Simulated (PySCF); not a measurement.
# One shape, several levels: singlet C2H6Al−

We compute a comparison of 6 runs (B2PLYP/def2-SVPD, B3LYP/def2-SVPD, BHLYP/def2-SVPD, CAM-B3LYP/def2-SVPD, TPSS/def2-SVPD, revPBE/def2-SVPD) of singlet C2H6Al−. 

The calculation is run with PySCF 2.14.0.

## (1) The system as given

C2H6Al−: 9 atoms, total charge -1, spin state singlet. SMILES of the parent species: `[CH3][Al][CH3]`. The shape is that of a PBE0-D4/def2-TZVP optimisation. That shape belongs to the parent species and isn't relaxed for this state.

Bond lengths: C1–Al2 1.972 Å, Al2–C3 1.969 Å, C1–H4 1.095 Å, C1–H5 1.095 Å, C1–H6 1.095 Å, C3–H7 1.097 Å, C3–H8 1.097 Å, C3–H9 1.091 Å. Some angles: C1–Al2–C3 118.6°, Al2–C1–H4 111.5°, Al2–C1–H5 111.1°, Al2–C1–H6 111.0°, Al2–C3–H7 109.3°, Al2–C3–H8 109.4°, Al2–C3–H9 114.5°, H4–C1–H5 108.3°, H4–C1–H6 108.2°, H5–C1–H6 106.6°.

## (2) The energy at B2PLYP/def2-SVPD (run 1)

run.py

```python
from pyscf import gto, dft, mp

mol = gto.Mole()
mol.atom = '''
C     -1.532001     2.136524    -1.779177
Al     1.381390     1.333202     0.400433
C      1.657857    -2.100242     1.809980
H     -2.773740     0.499833    -2.020117
H     -0.910659     2.760701    -3.650762
H     -2.648451     3.684966    -0.982091
H      1.729666    -3.473695     0.259648
H     -0.041196    -2.528265     2.916792
H      3.304564    -2.400519     3.012979
'''
mol.max_memory = 1860
mol.verbose = 3
mol.charge = -1
mol.basis = 'def2-svpd'
mol.unit = 'bohr'
mol.build()

calc0 = dft.RKS(mol)
calc0.xc = '0.53*HF + 0.47*B88, 0.73*LYP'
calc0.conv_tol = 1e-10
calc0.grids.level = 5
calc0.kernel()
if not calc0.converged:
    calc0 = calc0.newton().run(calc0.mo_coeff, calc0.mo_occ)

pt = mp.MP2(calc0, frozen=7).run()
energy = calc0.e_tot + 0.27 * pt.e_corr
print('PT2 part  %.8f' % (0.27 * pt.e_corr))
print('E(%s) = %.9f' % ('B2PLYP', energy))
```

Launch:

```sh
$ OMP_NUM_THREADS=1 python run.py
```

Output:

```text
converged SCF energy = -321.746791914727
E(RMP2) = -322.230467605608  E_corr = -0.483675690881058
E(SCS-RMP2) = -322.23602280868  E_corr = -0.489230893953159
PT2 part  -0.13059244
E(B2PLYP) = -321.877384351
```

It took 24 s on 1 thread of Intel Xeon at 2.70GHz, shared host; peak memory 0.59 GiB.

## (3) A single-point energy at B3LYP/def2-SVPD (run 2)

job.py

```python
from pyscf import gto, dft

mol = gto.Mole()
mol.atom = '''
C       -0.810700       1.130600      -0.941500
Al       0.731000       0.705500       0.211900
C        0.877300      -1.111400       0.957800
H       -1.467800       0.264500      -1.069000
H       -0.481900       1.460900      -1.931900
H       -1.401500       1.950000      -0.519700
H        0.915300      -1.838200       0.137400
H       -0.021800      -1.337900       1.543500
H        1.748700      -1.270300       1.594400
'''
mol.charge = -1
mol.basis = 'def2-svpd'
mol.max_memory = 1860
mol.verbose = 3
mol.build()

myscf = dft.RKS(mol, xc='b3lyp')
myscf.conv_tol = 1e-10
myscf.grids.level = 5
myscf.kernel()
if not myscf.converged:
    myscf = myscf.newton().run(myscf.mo_coeff, myscf.mo_occ)

e_final = myscf.e_tot
print('E(%s) = %.9f' % ('B3LYP', e_final))
```

Launch:

```sh
$ OMP_NUM_THREADS=1 python job.py
```

Output:

```text
converged SCF energy = -322.127120785354
E(B3LYP) = -322.127120785
```

Run time: 23 s. Hardware: 1 thread of Intel Xeon at 2.70GHz, shared host; peak memory 0.59 GiB.

Runs 3 to 5 aren't shown in full; the table further down has their settings and results.

## (4) The energy at revPBE/def2-SVPD (run 6)

calc.py

```python
from pyscf import gto, dft

mol = gto.M(
    atom=[
    ('C', (-0.810700, 1.130600, -0.941500)),
    ('Al', (0.731000, 0.705500, 0.211900)),
    ('C', (0.877300, -1.111400, 0.957800)),
    ('H', (-1.467800, 0.264500, -1.069000)),
    ('H', (-0.481900, 1.460900, -1.931900)),
    ('H', (-1.401500, 1.950000, -0.519700)),
    ('H', (0.915300, -1.838200, 0.137400)),
    ('H', (-0.021800, -1.337900, 1.543500)),
    ('H', (1.748700, -1.270300, 1.594400)),
],
    spin=0,
    basis='def2-svpd',
    max_memory=1860,
    charge=-1,
    verbose=3,
)

mf = dft.RKS(mol)
mf.xc = 'revpbe'
mf.conv_tol = 1e-10
mf.grids.level = 5
mf.kernel()
if not mf.converged:
    mf = mf.newton().run(mf.mo_coeff, mf.mo_occ)

e_tot = mf.e_tot
print('E = %.10f Eh' % e_tot)
```

Launch:

```sh
$ OMP_NUM_THREADS=1 python calc.py
```

Output:

```text
converged SCF energy = -322.020829430061
E = -322.0208294301 Eh
```

It took 24 s on 1 thread of Intel Xeon at 2.70GHz, shared host; peak memory 0.59 GiB.

## (5) Overview of the runs

| run | level | frozen core orbitals | energy (Eh) | HOMO energy (eV) | LUMO energy (eV) | HOMO–LUMO gap (eV) | wall time |
| --- | --- | --- | --- | --- | --- | --- | --- |
| 1 | B2PLYP/def2-SVPD | 7 | -321.877384 | 0.53 | 4.78 | 4.25 | 24 s |
| 2 | B3LYP/def2-SVPD | – | -322.127121 | 1.10 | 3.67 | 2.57 | 23 s |
| 3 | BHLYP/def2-SVPD | – | -322.039361 | 0.47 | 4.62 | 4.14 | 23 s |
| 4 | CAM-B3LYP/def2-SVPD | – | -322.046545 | 0.08 | 4.79 | 4.70 | 38 s |
| 5 | TPSS/def2-SVPD | – | -322.135260 | 1.61 | 3.16 | 1.55 | 45 s |
| 6 | revPBE/def2-SVPD | – | -322.020829 | 1.65 | 3.11 | 1.46 | 24 s |

## (6) Results

```
                                                    quantity          value
                                         run 6: total energy  -322.02083 Eh
                                          run 6: HOMO energy        1.65 eV
                                          run 6: LUMO energy        3.11 eV
run 6: HOMO–LUMO gap (to an unbound level, set by the basis)        1.46 eV
```

**Reading.** The HOMO–LUMO gap runs from 1.46 eV (revPBE/def2-SVPD) to 4.70 eV (CAM-B3LYP/def2-SVPD). The empty levels of an anion lie above zero and hang on the basis. Totals of different functionals can't be ranked against each other. In runs 1, 2, 3, 4, 5, 6 the HOMO lies above zero, so the outermost electron may be held by the basis alone. All runs together took 3 min, the longest 45 s.
